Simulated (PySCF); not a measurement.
A series of substituents X on one scaffold: ethyl-X. All species are isolated molecules in the gas phase. One relaxed conformer stands for each flexible species; it need not be the lowest. Strings in code marks are SMILES. All members: neutral, multiplicity 1. Level: B3LYP-D3(BJ)/def2-TZVP (PySCF). B3LYP has the VWN-RPA correlation part, as in Gaussian. Delta-SCF ions had no search for a lower state.  The removal energy is E(N − 1 electrons) − E(N electrons) at the parent's geometry; ε(HOMO) is measured against the vacuum level.

| species | −ε(HOMO) (eV) | vertical ionisation energy (Delta-SCF) (eV) |
|---|---|---|
| `CCS` (C–C–S–H torsion 62°) | 6.52 | 9.21 |
| `CC#CCC` | 6.88 | withheld |
| `CCC1CC1` (C–C–C–C torsion 155°) | 7.67 | 9.96 |
| `CCC(=O)O` (C–C–C–O torsion 0°, O–C–O–H torsion 0°) | 7.86 | 10.57 |
| `BCC` (H–B–C–C torsion 3°) | 8.62 | 11.16 |
| `CC` | 9.41 | 12.25 |

### Question
Fit vertical ionisation energy (Delta-SCF) = a + b·x to the 5 complete rows by least squares, with x = −ε(HOMO) in eV. Give a, b and the rms residual, and predict the withheld value.

### Answer
Means of the 5 rows: x̄ = 8.016, ȳ = 10.63 eV. Σ(x − x̄)² = 4.6901 and Σ(x − x̄)(y − ȳ) = 4.9439, so b = 1.054 and a = ȳ − b·x̄ = 2.181 eV. The rms residual is 0.180 eV. At x = 6.88 the line gives 9.43 eV. The run for `CC#CCC` gave 9.32 eV, so the line is off by 0.11 eV, within twice the rms residual.

Codes: PySCF.
